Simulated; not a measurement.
An elementary step

Start structure (CH₅AlO, closed shell), relaxed at PBE0-D4/def2-TZVP:

```csv
atom,x (Å),y (Å),z (Å)
Al1,-0.9921,-1.1479,0.4467
H2,-0.9287,-1.9724,-0.9059
O3,-0.0848,0.2674,0.5762
C4,0.7805,0.9501,-0.2822
H5,0.8876,0.4539,-1.2556
H6,-1.8486,-1.5456,1.7095
H7,1.7748,1.0285,0.1697
H8,0.4115,1.9660,-0.4583
```

The step: CH₅AlO ([CH3][O][AlH2]) → CH₃AlO ([CH3][O][Al]) + H₂; bonds formed: H2–H5, C4–H6; bonds broken: Al1–H2, Al1–H6, C4–H5. Computed with an electronic-structure code (basis: def2-TZVPP and def2-QZVPP); correlated methods freeze the cores. Extrapolation: Hartree–Fock as exp(−7.88 √X), correlation as X^−2.97. Energies below are by CCSD(T) at an estimated basis limit (MP2 extrapolated from triple and quadruple zeta, plus CCSD(T) − MP2 in triple zeta).

Question: What are the electronic barrier and the energy of the step, from the start structure to the end structure? (An estimate is asked for; the value comes from the calculation.)

Answer: Computed: Barrier 3.375 eV; step energy 0.695 eV (uphill); reverse barrier, their difference, 2.680 eV. Barrier and step energy count from the start structure, the reverse barrier from the end structure.

The saddle point: One imaginary mode of 385i cm⁻¹.
| pair | start (Å) | saddle (Å) | end (Å) |
| --- | --- | --- | --- |
| H2–H5 | 3.05 | 0.83 | 0.75 |
| C4–H6 | 4.14 | 2.50 | 1.10 |
| Al1–H2 | 1.59 | 1.84 | 3.32 |
| Al1–H6 | 1.58 | 1.61 | 3.59 |
| C4–H5 | 1.10 | 2.01 | 3.73 |

Zero-point energy (harmonic, PBE0-D4): ZPE is 1.503 eV at the start and 1.381 eV at the saddle, so the barrier goes from 3.375 to 3.253 eV.

First-order rate constant out of the start structure at 498 K by transition-state theory, with harmonic vibrational free energies alone and no tunnelling: ΔA‡ = 3.333 eV, so k = (kB T/h) exp(−ΔA‡/kB T) ≈ 10^-21 s⁻¹ (an order of magnitude at best: rotation, the number of equivalent paths and anharmonicity are left out).

T1 diagnostic: at most 0.034. The T1 diagnostic is large here, which may signal multireference character or strong orbital relaxation, so CCSD(T) is less sure. The restricted Hartree–Fock reference is unstable towards an unrestricted one at one or more of these structures. A large double-excitation amplitude points to some diradical character; no triplet was computed.

Labels in which every atom is bracketed show which atoms are joined, not bond orders.

For scale, one of the runs: CCSD(T)/def2-TZVPP, 174 basis functions, launched by `dft run in.yaml --threads 2 --pin off --events-out ev --progress --plain --max-ram 4352MiB`. The run took 14 s on 2 CPU threads of an Intel Xeon 6975P-C (shared host), with 1.6 GiB of host memory at its peak.
